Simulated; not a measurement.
## Nudged elastic band run: BFH₄

Input:

```yaml
crystal:
  periodic: [false, false, false]
  atoms:
    - { symbol: B, position_ang: [0.000854, 0.11109, 0.054699] }
    - { symbol: H, position_ang: [-0.007705, 0.546135, 1.189486] }
    - { symbol: H, position_ang: [1.040702, 0.135522, -0.555246] }
    - { symbol: H, position_ang: [-1.043121, 0.074332, -0.547507] }
    - { symbol: F, position_ang: [0.057157, -1.725454, 0.652218] }
    - { symbol: H, position_ang: [0.058012, -1.544226, 1.566749] }
basis:
  gaussian: { orbitals: def2-SVP }
hamiltonian:
  xc: r2scan
neb:
  order_check: false
  images: 9
  f_tol: 0.03
  max_iterations: 60
  final_atoms:
    - { symbol: B, position_ang: [0.01566652, -0.47912705, -0.53062027] }
    - { symbol: H, position_ang: [0.01448354, 0.2342667, 2.24417345] }
    - { symbol: H, position_ang: [1.06640132, 0.11166974, -0.62468064] }
    - { symbol: H, position_ang: [-1.07206804, 0.04160224, -0.617844] }
    - { symbol: F, position_ang: [0.05899934, -1.78670958, -0.34440346] }
    - { symbol: H, position_ang: [0.02241632, -0.52430304, 2.23377392] }
  initial_path:
    images:
      - { positions_ang: [[0.000854, 0.11109, 0.054699], [-0.007705, 0.546135, 1.189486], [1.040702, 0.135522, -0.555246], [-1.043121, 0.074332, -0.547507], [0.057157, -1.725454, 0.652218], [0.058012, -1.544226, 1.566749]] }
      - { positions_ang: [[0.00026515, 0.09015741, 0.04510954], [-0.00652513, 0.43304398, 1.26089609], [1.03821894, 0.11273149, -0.56185054], [-1.04103422, 0.06170162, -0.55561791], [0.060414, -1.68785071, 0.62013316], [0.05456026, -1.41238479, 1.55172866]] }
      - { positions_ang: [[-0.00032369, 0.06922481, 0.03552008], [-0.00534526, 0.31995295, 1.33230617], [1.03573589, 0.08994098, -0.56845508], [-1.03894743, 0.04907125, -0.56372881], [0.06367099, -1.65024741, 0.58804832], [0.05110851, -1.28054358, 1.53670833]] }
      - { positions_ang: [[-0.00091254, 0.04829222, 0.02593062], [-0.0041654, 0.20686193, 1.40371626], [1.03325283, 0.06715047, -0.57505963], [-1.03686065, 0.03644087, -0.57183972], [0.06692799, -1.61264412, 0.55596348], [0.04765677, -1.14870237, 1.52168799]] }
      - { positions_ang: [[-0.00150139, 0.02735962, 0.01634116], [-0.00298553, 0.09377091, 1.47512634], [1.03076978, 0.04435996, -0.58166417], [-1.03477387, 0.0238105, -0.57995063], [0.07018498, -1.57504083, 0.52387863], [0.04420503, -1.01686116, 1.50666766]] }
      - { positions_ang: [[-0.00209023, 0.00642703, 0.0067517], [-0.00180566, -0.01932012, 1.54653643], [1.02828672, 0.02156945, -0.58826871], [-1.03268708, 0.01118012, -0.58806154], [0.07344198, -1.53743754, 0.49179379], [0.04075328, -0.88501995, 1.49164732]] }
      - { positions_ang: [[0.00146112, -0.09068379, -0.10072269], [0.00145218, 0.03139725, 1.68606383], [1.03590964, 0.03958951, -0.5955511], [-1.04056327, 0.01726455, -0.59401803], [0.07055345, -1.58729194, 0.32455434], [0.03708589, -0.81287657, 1.64007264]] }
      - { positions_ang: [[0.00501247, -0.1877946, -0.20819708], [0.00471002, 0.08211461, 1.82559124], [1.04353256, 0.05760957, -0.60283348], [-1.04843946, 0.02334897, -0.59997452], [0.06766492, -1.63714635, 0.15731489], [0.0334185, -0.74073319, 1.78849796]] }
      - { positions_ang: [[0.00856382, -0.28490542, -0.31567148], [0.00796786, 0.13283197, 1.96511864], [1.05115548, 0.07562962, -0.61011587], [-1.05631566, 0.02943339, -0.60593102], [0.06477639, -1.68700076, -0.00992456], [0.02975111, -0.66858981, 1.93692328]] }
      - { positions_ang: [[0.01211517, -0.38201624, -0.42314587], [0.0112257, 0.18354933, 2.10464605], [1.0587784, 0.09364968, -0.61739826], [-1.06419185, 0.03551782, -0.61188751], [0.06188787, -1.73685517, -0.17716401], [0.02608372, -0.59644643, 2.0853486]] }
      - { positions_ang: [[0.01566652, -0.47912705, -0.53062027], [0.01448354, 0.2342667, 2.24417345], [1.06640132, 0.11166974, -0.62468064], [-1.07206804, 0.04160224, -0.617844], [0.05899934, -1.78670958, -0.34440346], [0.02241632, -0.52430304, 2.23377392]] }
```

Run as:

```bash
$ dft run input.yaml --threads 1 --pin off --max-ram 2048MiB --backend cpu --events-out ev --progress --plain --runs-dir out
```

Output, in part (warnings, iteration lines, the closing report on the highest movable image, with atoms numbered from 0):

```
NEB end point (image 0): max|allowed force component| = 2.130e-3 eV/Å (the criterion of neb.relax_end_points is 1.000e-2)
NEB end point (image 10): max|allowed force component| = 1.259e-2 eV/Å (the criterion of neb.relax_end_points is 1.000e-2)
NEB iter   1: max|band force component| = 5.592e0 eV/Å  barrier→ = 1.6566 eV  barrier← = 2.8907 eV  Δτ_max = 0.2000 Å  (241 SCF iters)
NEB iter   2: max|band force component| = 2.975e0 eV/Å  barrier→ = 0.3607 eV  barrier← = 1.5948 eV  Δτ_max = 0.1937 Å  (268 SCF iters)
NEB iter   3: max|band force component| = 2.412e0 eV/Å  barrier→ = 0.4460 eV  barrier← = 1.6801 eV  Δτ_max = 0.0989 Å  (264 SCF iters)
NEB iter   4: max|band force component| = 2.701e0 eV/Å  barrier→ = 0.4059 eV  barrier← = 1.6400 eV  Δτ_max = 0.0505 Å  (242 SCF iters)
NEB iter   5: max|band force component| = 1.624e0 eV/Å  barrier→ = 0.2783 eV  barrier← = 1.5124 eV  Δτ_max = 0.0995 Å  (240 SCF iters)
NEB iter   6: max|band force component| = 7.717e-1 eV/Å  barrier→ = 0.3057 eV  barrier← = 1.5397 eV  Δτ_max = 0.0427 Å  (234 SCF iters)
NEB iter   7: max|band force component| = 3.311e-1 eV/Å  barrier→ = 0.2877 eV  barrier← = 1.5218 eV  CI = image 3  Δτ_max = 0.0255 Å  (237 SCF iters)
NEB iter   8: max|band force component| = 1.449e-1 eV/Å  barrier→ = 0.2824 eV  barrier← = 1.5165 eV  CI = image 3  Δτ_max = 0.2000 Å  (234 SCF iters)
NEB iter   9: max|band force component| = 3.908e0 eV/Å  barrier→ = 0.2817 eV  barrier← = 1.5158 eV  CI = image 3  Δτ_max = 0.0998 Å  (240 SCF iters)
NEB iter  10: max|band force component| = 3.499e-1 eV/Å  barrier→ = 0.2817 eV  barrier← = 1.5158 eV  CI = image 3  Δτ_max = 0.1517 Å  (215 SCF iters)
NEB iter  11: max|band force component| = 1.989e-1 eV/Å  barrier→ = 0.2817 eV  barrier← = 1.5158 eV  CI = image 3  Δτ_max = 0.1303 Å  (222 SCF iters)
NEB iter  12: max|band force component| = 3.742e-1 eV/Å  barrier→ = 0.2817 eV  barrier← = 1.5158 eV  CI = image 3  Δτ_max = 0.0706 Å  (208 SCF iters)
NEB iter  13: max|band force component| = 1.333e-1 eV/Å  barrier→ = 0.2817 eV  barrier← = 1.5158 eV  CI = image 3  Δτ_max = 0.0519 Å  (206 SCF iters)
NEB iter  14: max|band force component| = 2.342e-1 eV/Å  barrier→ = 0.2817 eV  barrier← = 1.5158 eV  CI = image 3  Δτ_max = 0.0145 Å  (198 SCF iters)
NEB iter  15: max|band force component| = 2.567e-2 eV/Å  barrier→ = 0.2817 eV  barrier← = 1.5158 eV  CI = image 3  Δτ_max = 0.0000 Å  (377 SCF iters)
Total energy: -3452.32775624 eV, -126.8707049700 hartree
Atom 0 at     0.009524    -0.166566     0.058562 Å, force     0.000079    -0.000058    -0.000037 eV/Å
Atom 1 at     0.003711     0.201203     1.316089 Å, force    -0.000010     0.000027     0.000010 eV/Å
Atom 2 at     1.058984     0.123052    -0.447641 Å, force    -0.000006     0.000008    -0.000011 eV/Å
Atom 3 at    -1.058924     0.061340    -0.439400 Å, force    -0.000024    -0.000008     0.000030 eV/Å
Atom 4 at     0.057222    -1.736095     0.560125 Å, force    -0.000004     0.000104     0.000008 eV/Å
Atom 5 at     0.035382    -0.885535     1.312664 Å, force    -0.000034    -0.000073    -0.000000 eV/Å
Dipole moment:    -0.000895     0.066769     0.269323 e Å
```

The forces met the threshold. A vibrational analysis at the climbing image gives one clearly imaginary mode, 963i cm⁻¹: a first-order saddle point. The orbitals stay closed-shell, which can raise the energy where a bond breaks towards radicals; this wasn't checked here.

Final band (atoms are numbered from 1 in the order of the input):

```json
{"image": "0", "path coordinate (Å)": "0.00", "energy (eV)": "0.000", "B1–H2 (Å)": "1.22", "F5–H6 (Å)": "0.93", "B1–F5 (Å)": "1.93"}
{"image": "1", "path coordinate (Å)": "0.30", "energy (eV)": "0.030", "B1–H2 (Å)": "1.22", "F5–H6 (Å)": "0.94", "B1–F5 (Å)": "1.92"}
{"image": "2", "path coordinate (Å)": "0.59", "energy (eV)": "0.130", "B1–H2 (Å)": "1.25", "F5–H6 (Å)": "0.98", "B1–F5 (Å)": "1.83"}
{"image": "3", "path coordinate (Å)": "0.89", "energy (eV)": "0.282", "B1–H2 (Å)": "1.31", "F5–H6 (Å)": "1.14", "B1–F5 (Å)": "1.65"}
{"image": "4", "path coordinate (Å)": "1.17", "energy (eV)": "-0.079", "B1–H2 (Å)": "1.43", "F5–H6 (Å)": "1.42", "B1–F5 (Å)": "1.50"}
{"image": "5", "path coordinate (Å)": "1.46", "energy (eV)": "-0.681", "B1–H2 (Å)": "1.61", "F5–H6 (Å)": "1.72", "B1–F5 (Å)": "1.39"}
{"image": "6", "path coordinate (Å)": "1.75", "energy (eV)": "-1.004", "B1–H2 (Å)": "1.83", "F5–H6 (Å)": "2.02", "B1–F5 (Å)": "1.35"}
{"image": "7", "path coordinate (Å)": "2.03", "energy (eV)": "-1.151", "B1–H2 (Å)": "2.07", "F5–H6 (Å)": "2.31", "B1–F5 (Å)": "1.33"}
{"image": "8", "path coordinate (Å)": "2.32", "energy (eV)": "-1.212", "B1–H2 (Å)": "2.32", "F5–H6 (Å)": "2.56", "B1–F5 (Å)": "1.33"}
{"image": "9", "path coordinate (Å)": "2.60", "energy (eV)": "-1.231", "B1–H2 (Å)": "2.59", "F5–H6 (Å)": "2.75", "B1–F5 (Å)": "1.32"}
{"image": "10", "path coordinate (Å)": "2.89", "energy (eV)": "-1.234", "B1–H2 (Å)": "2.87", "F5–H6 (Å)": "2.87", "B1–F5 (Å)": "1.32"}
```

The run took 3.1 min on 1 thread of Arm Neoverse V1, with other jobs on the host, peak memory 0.1 GiB.
